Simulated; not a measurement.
This script for a single point in a Gaussian basis of C₄H₇O (charge -1), SMILES C=C(C)C[O-] with the program's Python interface holds a mistake.

Script `energy_c4h7o.py`:
```python
"""Electronic structure of the C4H7O(-) molecule."""

import json
import sys

import dft
from ase import Atoms
import numpy as np


def main() -> None:
    atoms = Atoms(["C", "C", "C", "C", "O", "H", "H", "H", "H", "H", "H", "H"], positions=[
        (0.2428, 1.5016, -0.2446),
        (0.0201, 0.1942, -0.0182),
        (1.1037, -0.7077, 0.509),
        (-1.3264, -0.4563, -0.3298),
        (-1.9349, -0.6388, 0.8304),
        (1.1974, 1.9624, -0.0292),
        (-0.5584, 2.1296, -0.6182),
        (2.0515, -0.1739, 0.6381),
        (1.2835, -1.5331, -0.1877),
        (0.8271, -1.1263, 1.4818),
        (-1.087, -1.3349, -0.9509),
        (-1.8193, 0.1832, -1.0806),
    ])
    mol = dft.Crystal.molecule_from_ase(atoms)

    base = (
        mol.calculation()
        .basis(gaussian="def-2SVPD")
        .functional("b3lyp", dispersion="d3bj")
        .charge(-1)
        .forces()
    )
    print(base.to_yaml())
    try:
        rep = base.run().report
    except dft.DftError as error:
        sys.exit(f"{type(error).__name__}: {error}")

    print(f"E = {rep['free_energy_ev']:.6f} eV = {rep['free_energy_ev'] / 27.211386246:.7f} Ha")
    print("converged:", rep["converged"], " doubts:", rep["published_state_doubts"] or "none")

    field = rep["mean_field"]
    print("<S^2> =", round(abs(field["state"]["spin_squared"]), 4), " all-electron relativity setting:", field["relativity"])
    print("passes:", field["passes"])
    if "symmetry" in field:
        print("occupied orbitals by irrep:", field["symmetry"]["occupied"])

    symbols = [site.symbol for site in mol.cartesian_sites]
    print("forces (eV/A)")
    for symbol, f in zip(symbols, rep["forces_ev_ang"]):
        print(f"  {symbol:2s} {f[0]:9.4f} {f[1]:9.4f} {f[2]:9.4f}")

    charges = rep["charge_distribution"]
    print("dipole moment", round(4.803205 * float(np.linalg.norm(charges["dipole_moment_e_ang"])), 3), "D")
    print("Mulliken:", [(s, round(q, 3)) for s, q in zip(symbols, charges["mulliken_charges_e"])])
    with open("c4h7o.json", "w") as handle:
        json.dump({k: rep[k] for k in ("free_energy_ev", "reference_energy_ev", "n_occupied", "n_virtual")}, handle, indent=1)


if __name__ == "__main__":
    main()
```

```console
$ python energy_c4h7o.py
crystal:
  periodic: [false, false, false]
  atoms:
    - { symbol: C, position_ang: [0.2428, 1.5016, -0.2446] }
    - { symbol: C, position_ang: [0.0201, 0.1942, -0.0182] }
    - { symbol: C, position_ang: [1.1037, -0.7077, 0.509] }
    - { symbol: C, position_ang: [-1.3264, -0.4563, -0.3298] }
    - { symbol: O, position_ang: [-1.9349, -0.6388, 0.8304] }
    - { symbol: H, position_ang: [1.1974, 1.9624, -0.0292] }
    - { symbol: H, position_ang: [-0.5584, 2.1296, -0.6182] }
    - { symbol: H, position_ang: [2.0515, -0.1739, 0.6381] }
    - { symbol: H, position_ang: [1.2835, -1.5331, -0.1877] }
    - { symbol: H, position_ang: [0.8271, -1.1263, 1.4818] }
    - { symbol: H, position_ang: [-1.087, -1.3349, -0.9509] }
    - { symbol: H, position_ang: [-1.8193, 0.1832, -1.0806] }
basis:
  gaussian:
    orbitals: def-2SVPD
hamiltonian:
  xc: b3lyp
  dispersion: d3bj
total_charge: -1.0
output:
  forces: true

GaussianBasisError: pseudopotentials/gaussian/def-2svpd.bse can't be read: No such file or directory (os error 2)
$ echo $?
1
```

Why does it end like this?

The fault: the library has no basis set of that name. Mended:

Script `energy_c4h7o.py`:
```python
"""Electronic structure of the C4H7O(-) molecule."""

import json
import sys

import dft
from ase import Atoms
import numpy as np


def main() -> None:
    atoms = Atoms(["C", "C", "C", "C", "O", "H", "H", "H", "H", "H", "H", "H"], positions=[
        (0.2428, 1.5016, -0.2446),
        (0.0201, 0.1942, -0.0182),
        (1.1037, -0.7077, 0.509),
        (-1.3264, -0.4563, -0.3298),
        (-1.9349, -0.6388, 0.8304),
        (1.1974, 1.9624, -0.0292),
        (-0.5584, 2.1296, -0.6182),
        (2.0515, -0.1739, 0.6381),
        (1.2835, -1.5331, -0.1877),
        (0.8271, -1.1263, 1.4818),
        (-1.087, -1.3349, -0.9509),
        (-1.8193, 0.1832, -1.0806),
    ])
    mol = dft.Crystal.molecule_from_ase(atoms)

    base = (
        mol.calculation()
        .basis(gaussian="def2-SVPD")
        .functional("b3lyp", dispersion="d3bj")
        .charge(-1)
        .forces()
    )
    print(base.to_yaml())
    try:
        rep = base.run().report
    except dft.DftError as error:
        sys.exit(f"{type(error).__name__}: {error}")

    print(f"E = {rep['free_energy_ev']:.6f} eV = {rep['free_energy_ev'] / 27.211386246:.7f} Ha")
    print("converged:", rep["converged"], " doubts:", rep["published_state_doubts"] or "none")

    field = rep["mean_field"]
    print("<S^2> =", round(abs(field["state"]["spin_squared"]), 4), " all-electron relativity setting:", field["relativity"])
    print("passes:", field["passes"])
    if "symmetry" in field:
        print("occupied orbitals by irrep:", field["symmetry"]["occupied"])

    symbols = [site.symbol for site in mol.cartesian_sites]
    print("forces (eV/A)")
    for symbol, f in zip(symbols, rep["forces_ev_ang"]):
        print(f"  {symbol:2s} {f[0]:9.4f} {f[1]:9.4f} {f[2]:9.4f}")

    charges = rep["charge_distribution"]
    print("dipole moment", round(4.803205 * float(np.linalg.norm(charges["dipole_moment_e_ang"])), 3), "D")
    print("Mulliken:", [(s, round(q, 3)) for s, q in zip(symbols, charges["mulliken_charges_e"])])
    with open("c4h7o.json", "w") as handle:
        json.dump({k: rep[k] for k in ("free_energy_ev", "reference_energy_ev", "n_occupied", "n_virtual")}, handle, indent=1)


if __name__ == "__main__":
    main()
```

After the fix:

```console
$ python energy_c4h7o.py
crystal:
  periodic: [false, false, false]
  atoms:
    - { symbol: C, position_ang: [0.2428, 1.5016, -0.2446] }
    - { symbol: C, position_ang: [0.0201, 0.1942, -0.0182] }
    - { symbol: C, position_ang: [1.1037, -0.7077, 0.509] }
    - { symbol: C, position_ang: [-1.3264, -0.4563, -0.3298] }
    - { symbol: O, position_ang: [-1.9349, -0.6388, 0.8304] }
    - { symbol: H, position_ang: [1.1974, 1.9624, -0.0292] }
    - { symbol: H, position_ang: [-0.5584, 2.1296, -0.6182] }
    - { symbol: H, position_ang: [2.0515, -0.1739, 0.6381] }
    - { symbol: H, position_ang: [1.2835, -1.5331, -0.1877] }
    - { symbol: H, position_ang: [0.8271, -1.1263, 1.4818] }
    - { symbol: H, position_ang: [-1.087, -1.3349, -0.9509] }
    - { symbol: H, position_ang: [-1.8193, 0.1832, -1.0806] }
basis:
  gaussian:
    orbitals: def2-SVPD
hamiltonian:
  xc: b3lyp
  dispersion: d3bj
total_charge: -1.0
output:
  forces: true

E = -6304.584634 eV = -231.6892119 Ha
converged: True  doubts: none
<S^2> = 0.0  all-electron relativity setting: none
passes: {'evaluations': 18, 'products': 14}
occupied orbitals by irrep: [{'A': 20}, {'A': 20}]
forces (eV/A)
  C    -0.1262   -0.4370    0.0901
  C     0.4107    0.1570   -0.9048
  C    -0.0402    0.3096    0.1249
  C     1.0971    0.8427    0.7388
  O    -1.0193   -0.6463    0.7467
  H     0.3822    0.3186    0.2147
  H    -0.1620    0.2203   -0.2029
  H     0.1911    0.1765    0.0236
  H    -0.0491   -0.2961   -0.1179
  H    -0.2029   -0.1808    0.0951
  H     0.1680   -1.2369   -0.3790
  H    -0.6494    0.7725   -0.4293
dipole moment 5.587 D
Mulliken: [('C', 0.031), ('C', -1.402), ('C', 0.893), ('C', 0.883), ('O', -0.883), ('H', -0.087), ('H', -0.002), ('H', -0.049), ('H', -0.054), ('H', -0.025), ('H', -0.154), ('H', -0.152)]
```

File `c4h7o.json` afterwards:
```json
{
 "free_energy_ev": -6304.584634236544,
 "reference_energy_ev": -6304.195182748324,
 "n_occupied": [
  20,
  20
 ],
 "n_virtual": [
  139,
  139
 ]
}
```

Reading the output:
- Total energies depend on the basis set; only differences at equal settings carry meaning.
- The geometry is a force-field or estimated start, not a minimum of this method, and the basis set is short of its limit.
- An ion's dipole depends on the origin; the program takes it about the centre of nuclear charge.
- b3lyp holds the VWN-RPA fit, as in Gaussian; the form of ORCA and Turbomole is b3lyp5.
- Mulliken charges are unreliable in a basis with diffuse functions.
- Wall time of the script: 8.4 s on 1 thread of Arm Neoverse V2, with other jobs on the host, peak memory 0.41 GiB.
